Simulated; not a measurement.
Input (CCSD(T)/6-31G*):

Input:
```yaml
crystal:
  periodic: [false, false, false]
  atoms:
    - {symbol: Si, position_ang: [-0.00000000, -0.00000000, -0.55379891]}
    - {symbol: O, position_ang: [0.00000000, 0.00000000, 0.96914808]}
basis:
  gaussian:
    orbitals: 6-31G*
total_charge: 1
magnetization: {spin_polarized: true, initial_magnetization: 1}
correlation: {method: ccsd_t, electrons: outside_noble_gas}
```

Output:

```
Functional definition: HF
integrals: 0.01 GiB planned
292 factors; integrals over basis functions are off by at most 9.1e-4 eV
mean field: 0.06 GiB planned
mean field evaluation 1: about -9872.9332 eV, gradient 5.8e1 eV
mean field evaluation 2: about -9872.9552 eV, gradient 5.8e1 eV
mean field evaluation 4: about -9887.5045 eV, gradient 7.6e0 eV
mean field evaluation 8: about -9888.2414 eV, gradient 1.4e0 eV
mean field evaluation 16: about -9888.5183 eV, gradient 3.3e-3 eV
mean field evaluation 32: about -9889.0326 eV, gradient 3.0e-1 eV
mean field evaluation 64: about -9888.4603 eV, gradient 1.9e0 eV
mean field evaluation 96: about -9889.0302 eV, gradient 9.9e-1 eV
mean field evaluation 128: about -9889.0408 eV, gradient 2.8e-1 eV
mean field evaluation 160: about -9889.0351 eV, gradient 5.1e-1 eV
mean field evaluation 192: about -9889.0352 eV, gradient 2.7e-1 eV
mean field evaluation 224: about -9889.0411 eV, gradient 5.2e-3 eV
mean field evaluation 256: about -9884.8675 eV, gradient 9.0e0 eV
mean field evaluation 288: about -9887.3618 eV, gradient 3.0e0 eV
mean field evaluation 320: about -9889.0410 eV, gradient 3.6e-2 eV
mean field evaluation 352: about -9884.3810 eV, gradient 6.4e0 eV
mean field evaluation 384: about -9888.3929 eV, gradient 1.7e0 eV
mean field evaluation 416: about -9881.4851 eV, gradient 1.2e1 eV
mean field evaluation 448: about -9889.0411 eV, gradient 4.8e-4 eV
mean field evaluation 480: about -9881.9977 eV, gradient 1.2e-2 eV
mean field evaluation 512: about -9885.1634 eV, gradient 3.0e-1 eV
mean field evaluation 544: about -9882.4322 eV, gradient 6.6e0 eV
mean field evaluation 576: about -9887.4093 eV, gradient 4.2e0 eV
mean field evaluation 608: about -9887.7332 eV, gradient 9.5e-1 eV
mean field evaluation 640: about -9887.5557 eV, gradient 7.9e-1 eV
mean field evaluation 672: about -9887.6335 eV, gradient 5.4e-1 eV
mean field evaluation 704: about -9887.2435 eV, gradient 2.6e0 eV
mean field evaluation 736: about -9881.3030 eV, gradient 1.3e1 eV
mean field evaluation 768: about -9880.5396 eV, gradient 8.7e-4 eV
mean field evaluation 800: about -9883.8262 eV, gradient 1.5e-4 eV
mean field evaluation 832: about -9883.4103 eV, gradient 6.6e-1 eV
mean field evaluation 864: about -9879.2977 eV, gradient 4.2e-2 eV
mean field evaluation 896: about -9881.7070 eV, gradient 7.4e0 eV
mean field evaluation 928: about -9882.0475 eV, gradient 1.3e1 eV
mean field evaluation 960: about -9889.0079 eV, gradient 1.1e0 eV
mean field evaluation 992: about -9882.4216 eV, gradient 1.0e1 eV
mean field evaluation 1024: about -9888.5183 eV, gradient 7.9e-4 eV
mean field -9889.04161973 eV, -363.4155764918 hartree, gradient 1.8e-6 eV, S^2 0.775054; 15 other end points of the search recorded, 0 dependent functions left out
determinant -9889.04161973 eV, -363.4155764918 hartree, with singles and doubles -9894.80426877 eV, -363.6273499380 hartree
determinant -9889.04114524 eV, -363.4155590547 hartree, with singles and doubles -9894.79877111 eV, -363.6271479027 hartree
determinant -9888.51830089 eV, -363.3963448791 hartree, with singles and doubles -9895.15359725 eV, -363.6401875228 hartree
determinant -9885.16567074 eV, -363.2731379938 hartree, with singles and doubles -9889.95342232 eV, -363.4490846189 hartree
determinant -9889.04161973 eV, -363.4155764918 hartree, with singles and doubles -9894.79920351 eV, -363.6271637934 hartree
determinant -9889.04114524 eV, -363.4155590547 hartree, with singles and doubles -9894.79981034 eV, -363.6271860938 hartree
determinant -9888.51830089 eV, -363.3963448791 hartree, with singles and doubles -9895.16895228 eV, -363.6407518100 hartree
mean field evaluation 1056: about -9888.4978 eV, gradient 1.1e-1 eV
6 core orbitals not correlated
reference -9888.51830089 eV, -363.3963448791 hartree; 5, 4 occupied and 23, 24 virtual orbitals, 292 factors
second order -5.81154440 eV of doubles, -0.00000000 eV of singles
coupled cluster: 0.06 GiB planned
cycle   1  -6.65065629 eV  change   -4.9e-6 eV  update   3.5e-6
coupled cluster: 0.06 GiB planned
perturbative correction -0.26304344 eV, -0.0096666680 hartree
Total energy: -9895.43200061 eV, -363.6504186576 hartree
```

The reference for SiO⁺ here (²Σ⁺, -9888.518 eV) is a saddle point of the UHF energy, not the lowest UHF solution (-9889.042 eV); of the determinants tried, it gives the lowest CCSD energy. Its T1 diagnostic is large, 0.080, so the single-reference CCSD(T) energy should be taken with caution.
